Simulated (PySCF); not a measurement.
# [HO2]− (hydroperoxide(1-)) at M06-L/def2-TZVPPD

Aim: the vertical ionisation energy of [HO2]− (hydroperoxide(1-)) at M06-L/def2-TZVPPD, from 2 runs. The job is set up through a Python script.

The results are computed with PySCF 2.14.0.

**1. The molecule**

The species is [HO2]− (3 atoms), meant as a singlet with charge -1. SMILES: `[O-]O`. The coordinates come from a PBE0-D4/def2-TZVPD relaxation.

Bond lengths: O1–O2 1.479 Å, O2–H3 0.961 Å. Angles: O1–O2–H3 100.1°.

**2. The energy at M06-L/def2-TZVPPD**

Contents of job.py:

```python
from pyscf import gto, dft

mol = gto.Mole()
mol.atom = '''
O     -0.357760     1.025590    -0.080830
O     -0.242260    -0.445880    -0.180750
H      0.600030    -0.579720     0.261570
'''
mol.spin = 0
mol.max_memory = 1860
mol.basis = 'def2-tzvppd'
mol.verbose = 3
mol.charge = -1
mol.build()

ks = dft.RKS(mol)
ks.xc = 'm06-l'
ks.conv_tol = 1e-10
ks.grids.level = 5
ks.kernel()
if not ks.converged:
    ks = ks.newton().run(ks.mo_coeff, ks.mo_occ)

etot = ks.e_tot
print('E(%s) = %.9f' % ('M06-L', etot))
```

Launch:

```console
$ OMP_NUM_THREADS=1 python job.py
```

Standard output:

```text
converged SCF energy = -150.97317180037
E(M06-L) = -150.973171800
```

It took 30 s on 1 thread of Arm Neoverse N1, shared host; peak memory 0.53 GiB.

**3. Doublet neutral HO2 at the same level**

Contents of input.py:

```python
from pyscf import gto, dft

system = gto.M(
    atom=[
    ('O', (-0.357760, 1.025590, -0.080830)),
    ('O', (-0.242260, -0.445880, -0.180750)),
    ('H', (0.600030, -0.579720, 0.261570)),
],
    spin=1,
    max_memory=1860,
    charge=0,
    verbose=3,
    basis='def2-tzvppd',
)

mf = dft.UKS(system, xc='m06-l')
mf.conv_tol = 1e-10
mf.grids.level = 5
mf.kernel()
if not mf.converged:
    mf = mf.newton().run(mf.mo_coeff, mf.mo_occ)

e_final = mf.e_tot
print('Final energy', e_final)
```

Launch:

```console
$ OMP_NUM_THREADS=1 python input.py
```

Standard output:

```text
converged SCF energy = -150.936921950357  <S^2> = 0.75515447  2S+1 = 2.0051478
Final energy -150.9369219503568
```

Run time: 54 s. Hardware: 1 thread of Arm Neoverse N1, shared host; peak memory 0.55 GiB.

**4. Summary of results**

At M06-L/def2-TZVPPD:

| quantity | value |
| --- | --- |
| singlet [HO2]−: total energy | -150.97317 Eh |
| singlet [HO2]−: HOMO energy | 2.91 eV |
| singlet [HO2]−: LUMO energy | 4.84 eV |
| singlet [HO2]−: HOMO–LUMO gap (to an unbound level, set by the basis) | 1.93 eV |
| doublet neutral HO2: total energy | -150.93692 Eh |
| doublet neutral HO2: dipole moment | 1.96 D |
| doublet neutral HO2: HOMO energy (highest over α and β) | -6.94 eV |
| doublet neutral HO2: LUMO energy (lowest over α and β) | -5.00 eV |
| doublet neutral HO2: ⟨S²⟩ | 0.755 |
| vertical ionisation energy (to the doublet neutral) | 0.986 eV |

**Reading.** The vertical ionisation energy comes to 0.99 eV (95.2 kJ/mol). The negative HOMO energy of the first species, -2.91 eV, lies 3.90 eV below that difference. The HOMO (singlet [HO2]−) lies at positive energy, 2.91 eV, as semi-local functionals often give for anions; only total energies tell whether the electron is bound.
